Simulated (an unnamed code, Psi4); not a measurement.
Molecule: C$_{3}$H$_{6}$O, charge 0, multiplicity 1. SMILES: CCC=O
Structure (B3LYP-D3(BJ)/def2-TZVP (unnamed code) minimum search):
```xyz
10

C     -1.5238     0.0613     0.0765
C     -0.3288    -0.3284    -0.7795
C      1.0078    -0.0772    -0.1359
O      1.1675     0.3908     0.9614
H     -1.5255    -0.4909     1.0163
H     -1.4953     1.1225     0.3239
H     -2.4572    -0.1461    -0.4476
H     -0.3236     0.2053    -1.7384
H     -0.3534    -1.3908    -1.0534
H      1.8839    -0.3607    -0.7585
```

Wanted: enthalpy of formation at 298 K, in kcal/mol. Terms: non-relativistic; no spin-orbit coupling; UHF or UKS for open shells; dispersion terms only where a functional's name holds one; six Cartesian d functions in 6-31G* and its kin unless marked 5d. Ab initio and DFT rows: single points at B3LYP-D3(BJ) geometries (unnamed code), with unscaled harmonic terms from B3LYP/6-31G* (unnamed code) at its own minima, enthalpies of formation by atomisation with measured atoms.

```tsv
species	coefficient	E at wB97X-D/6-31G* (Psi4), Eh	E at wB97X-V/def2-TZVPD (unnamed code), Eh	H(298 K) - E, kcal/mol
CCC=O	+1	-193.08181	-193.16053	56.97
C atom	-3	-37.83024	-37.84665	-
H atom	-6	-0.50061	-0.50049	-
O atom	-1	-75.03624	-75.06921	-
```

The atoms take no thermal term, since their enthalpies of formation at 0 K are used: the result is the sum of coefficient times E, plus the molecule's thermal term, plus number times (enthalpy of formation minus H(298) - H(0)) over the atoms. Measured values of the atoms (G2/97 table in ASE), kcal/mol:

```
atom  number  enthalpy of formation of the gas at 0 K  H(298) - H(0) of the element's standard state
----  ------  ---------------------------------------  ---------------------------------------------
C          3                                   169.98                                           0.25
H          6                                    51.63                                           1.01
O          1                                    58.99                                           1.04
```

Measured values: CRC Handbook, as tabulated in the package chemicals; they hold spin-orbit and core effects, anharmonicity and other conformers.  Value to compare with, the measured value: -44.4 kcal/mol. 1 Eh = 627.5095 kcal/mol.

Problem. Work the quantity out at each level, and compare with the measured value.

Solution. 
- wB97X-D/6-31G*: the sum of coefficient times E is -1.55119 Eh, or -973.39 kcal/mol; the thermal terms add 56.97; the atoms' measured terms add 870.86. Result: -45.6 kcal/mol. Its error against the measured value is -1.2 kcal/mol.
- wB97X-V/def2-TZVPD: the sum of coefficient times E is -1.54843 Eh, or -971.65 kcal/mol; the thermal terms add 56.97; the atoms' measured terms add 870.86. Result: -43.8 kcal/mol. Its error against the measured value is 0.6 kcal/mol.
